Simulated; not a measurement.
Input file:

```yaml
crystal:
  periodic: [false, false, false]
  atoms:
    - {symbol: Br, position_ang: [-1.926520, 0.251057, 0.000000]}
    - {symbol: H, position_ang: [-0.177520, 0.251057, 0.000000]}
    - {symbol: N, position_ang: [0.917480, 0.251057, 0.000000]}
    - {symbol: H, position_ang: [1.186561, -0.753170, 0.000000]}
basis:
  gaussian: {orbitals: def2-SVP, fitting: {mean_field: def2-universal-jkfit}}
magnetization: {spin_polarized: false, initial_magnetization: 2}
correlation: {active_space: {window: {electrons: 4, orbitals: 4}, places: [1, 2]}}
```

```sh
$ dft run in.yaml --threads 1 --pin off --events-out ev --progress --plain --max-ram 2393MiB
```

What does the program do with this input?

Refused. The input was made wrong on purpose (two definitions of the active space), so the run isn't a sound calculation of what was asked.
```
Error: invalid value for `correlation.active_space`: name one of window, places and ras
```

Run time: the run behind this (4 atoms in its input) lasted 0.03 s of wall time on one thread of Arm Neoverse V2. The host was shared, so the time is rough. The program was a development build.
